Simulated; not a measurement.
A run for the program: U-B2PLYP/def2-TZVPP on PH, 2S+1 = 3, a spin state set in the input, which need not be the lowest, a point of a bond scan (R = 1.434 Å).

Input:
```yaml
crystal:
  periodic: [false, false, false]
  atoms:
    - {symbol: H, position_ang: [0.00000000, 0.00000000, 0.00000000]}
    - {symbol: P, position_ang: [0.00000000, 0.00000000, 1.43370300]}
basis:
  gaussian:
    orbitals: def2-TZVPP
    pivot_positions_ang: [[0.00000000, 0.00000000, 0.00000000], [0.00000000, 0.00000000, 1.43370300]]
hamiltonian:
  xc: {name: B2PLYP}
magnetization: {spin_polarized: true, initial_magnetization: 2}
correlation: {electrons: valence}
output: {orbitals: {seedname: ./end}}
```

Task: What total energy does the run end on?

Result: -341.7602 hartree.
